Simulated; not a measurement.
Reaction (substitution at a C–F bond): `FC1C=C1` + NH₃ → `NC1C=C1` + H–F

Isolated molecules relaxed with PBE0-D4/def2-TZVP; ΔE leaves out vibrations. CCSD(T)/CBS is the MP2 limit (def2-TZVPP, def2-QZVPP) plus CCSD(T) − MP2 in def2-TZVPP, frozen cores. This one scheme is used for every species. Functionals use def2-TZVPP. One conformer a species, not always the lowest.

`FC1C=C1`:

Z-matrix (Å, degrees):
```
C
C 1 1.459
C 1 1.459 2 52.9
F 1 1.387 2 118.4 3 105.6
H 1 1.087 2 124.9 3 -110.3
H 2 1.077 1 147.0 3 -177.4
H 3 1.077 1 147.0 2 177.4
```

NH₃:

Cartesian coordinates in Å:
```
N -0.268 -0.049 -0.072
H 0.207 -0.899 0.205
H 0.261 0.350 -0.838
H -0.200 0.597 0.705
```

`NC1C=C1`:

Cartesian coordinates in Å:
```
N 1.166 -0.789 -0.278
C -0.162 -0.255 -0.441
C -0.610 1.039 0.160
C -1.028 -0.044 0.739
H 1.751 -0.555 -1.070
H 1.602 -0.407 0.553
H -0.602 -0.600 -1.377
H -0.556 2.116 0.158
H -1.561 -0.506 1.556
```

H–F:

```xyz
2

F    -0.041   -0.026    0.457
H     0.041    0.026   -0.457
```

| level | ΔE (kcal/mol) |
| --- | --- |
| LDA (SPW92) | 2.3 |
| PBE-D4 | 3.1 |
| revPBE-D4 | 2.0 |
| r2SCAN-D4 | 4.4 |
| PBE0-D4 | 2.5 |
| r2SCANh-D4 | 4.0 |
| CCSD(T)/def2-TZVPP | 1.6 |
| CCSD/CBS(def2) | 1.6 |

(1) What does CCSD(T)/CBS give? (An estimate is asked.)

Largest T1 diagnostic among the species: 0.011.

Answers

(1) The calculation gave: +1.1 kcal/mol. The listed levels differ from it by 1.2, 2.0, 0.9, 3.3, 1.4, 2.9, 0.5, 0.5 kcal/mol.

Leaving LDA and LC-ωPBE aside and taking each functional with its dispersion term where it has one, the values, not all of them listed here, spread over 3.8 kcal/mol, from PBE-QIDH to B97M-V. LDA lies −1.6 kcal/mol from PBE without D4. From r2SCAN to r2SCAN0 (25 % exact exchange), in def2-TZVPP and without D4, ΔE moves by −0.9 kcal/mol.

CCSD(T)/CBS has its own doubt, a few kJ/mol and more with outer-core shells, so smaller differences from it don't rank the levels.

Wall-clock times of runs on species here (2 to 9 atoms): revPBE-D4/def2-TZVPP single point (4 runs), 0.15 to 2 s each; PBE-D4/def2-TZVPP single point (4 runs), 0.2 to 2.5 s each; r2SCANh-D4/def2-TZVPP single point (4 runs), 0.45 to 4.8 s each; CCSD(T)/def2-QZVPP single point (2 runs), 0.75 to 10 s each; MP2/def2-QZVPP single point (2 runs), 11 to 19 s each; PBE0-D4/def2-TZVP vibrational analysis (4 runs), 1.2 to 97 s each. They ran on 2 threads of AMD EPYC 7R13 or Arm Neoverse V1 (where recorded). Some hosts were shared, and the program was a development build.
